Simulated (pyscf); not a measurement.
A first-order saddle from PySCF, ωB97X-D3(BJ)/def2-SVP:

```
B
F 1 1.3560
F 1 1.3561 2 116.94
O 1 1.5505 2 111.33 3 131.09
H 4 0.9667 1 111.69 2 2.01
H 4 1.2264 5 116.01 1 -80.78
O 6 1.2262 4 125.23 5 106.20
H 7 0.9667 6 116.10 4 106.31
```

Surface: singlet, charge 0. Lowest wavenumbers (cm⁻¹): 1305i, 304, 363, 391, 443.

Which two sides does it connect, and which bonds change?

H₂O + HO–B(F)–F ⇌ HO–B(F)–F + H₂O, a four-centre exchange read from left to right: H–O, B–O broken and B–O, H–O formed. At CCSD(T)/def2-TZVPP + ΔMP2(QZVPP) it lies +15.0 kcal/mol from the left side and +15.0 kcal/mol from the right (each side as separated species at their lowest minima found). On the reactant side the descent ends in a complex, 5.3 kcal/mol under the separated species and 18.1 kcal/mol under the saddle at ωB97X-D3(BJ)/def2-TZVP. On the product side the descent ends in a complex, 5.3 kcal/mol under the separated species and 18.0 kcal/mol under the saddle at ωB97X-D3(BJ)/def2-TZVP. At ωB97X-D3(BJ)/def2-TZVP the barrier from the zero used here is 12.7 kcal/mol. One saddle was located; it need not be the lowest between these sides. The CCSD(T) − MP2 part came from the unnamed code, without density fitting, on the same reference.
